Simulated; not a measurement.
Results of r²SCAN+rVV10 (plane waves, PAW) for Cs₂SnI₆ (Fm-3m, No. 225).

Numerical settings: plane-wave cutoff 560 eV, 6×6×6 k mesh, Fermi–Dirac smearing 0.01 eV, scalar-relativistic PAW data made under PBE.

Computed at the level's own relaxed cell.

Task: Predict the band gap and lattice parameter a.

Result: 
* **band gap**: 0.26 eV (on the SCF k mesh)
* **lattice parameter a**: 11.609 Å

Spin–orbit coupling is not included; it can close the smallest gap of 0.26 eV.

Computed values are for the static lattice.

The program is an electronic-structure code.
